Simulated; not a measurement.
A nudged elastic band was laid between two geometries of CH₄SSi (7 atoms, charge 0, multiplicity 1).

The calculation used RKS PBE-D4/def2-SVPD.

```
movable images  : 9
climbing image  : yes
spring          : 5.0 eV/Å²
optimiser       : quadratic models (default)
start path      : IDPP
force threshold : 0.05 eV/Å
iteration limit : 60
end points      : relaxed
```

Initial state:

```xyz
7
Properties=species:S:1:pos:R:3
C -0.834 0.629 -0.269
Si 0.572 0.273 0.995
S 1.313 -1.499 -0.014
H -1.164 -0.213 -0.908
H -0.466 1.438 -0.940
H -1.715 1.053 0.256
H 2.354 -1.749 0.833
```

Final state:

```xyz
7
Properties=species:S:1:pos:R:3
C -0.768 0.401 -0.163
Si 0.088 -0.022 1.509
S 1.879 -1.000 0.750
H -0.944 -0.513 -0.768
H -0.131 1.079 -0.771
H -1.744 0.900 -0.001
H 1.682 -0.913 -0.602
```

Which bonds break or form, and what moves?

No bond is made or broken. The dihedral C1–Si2–S3–H7 goes from 178 to 0°.

What energy profile does the band end with?

It converged. The highest image is number 5 of 0 to 10, 0.67 eV above the first end and 0.58 eV above the last; the last end lies 0.09 eV above the first. A vibrational analysis at the climbing image gives one clearly imaginary mode, 521i cm⁻¹: a first-order saddle point.

| image | path coordinate (Å) | energy (eV) | dihedral C1–Si2–S3–H7 (°) |
| --- | --- | --- | --- |
| 0 | 0.00 | 0.00 | 178 |
| 1 | 0.39 | 0.00 | 177 |
| 2 | 0.78 | 0.07 | 160 |
| 3 | 1.17 | 0.26 | 139 |
| 4 | 1.55 | 0.52 | 115 |
| 5 | 1.95 | 0.67 | 88 |
| 6 | 2.31 | 0.51 | 62 |
| 7 | 2.68 | 0.24 | 33 |
| 8 | 3.05 | 0.11 | 10 |
| 9 | 3.42 | 0.09 | 2 |
| 10 | 3.79 | 0.09 | 0 |

What is the geometry of the highest image?


```xyz
7
Properties=species:S:1:pos:R:3
C -0.701 0.651 -0.280
Si -0.159 -0.240 1.318
S 1.062 -1.897 0.384
H -1.110 -0.050 -1.038
H 0.218 1.081 -0.744
H -1.416 1.479 -0.100
H 2.167 -1.092 0.413
```

What are the harmonic wavenumbers there?

521i, 85, 215, 410, 466, 523, 637, 721, 1162, 1325, 1341, 2589, 2924, 3013, 3056 cm⁻¹.

Run time: 2.2 min on 2 threads of AMD EPYC 7R43 64-Core Processor (Zen 3), with other jobs on the host, peak memory 0.15 GiB.
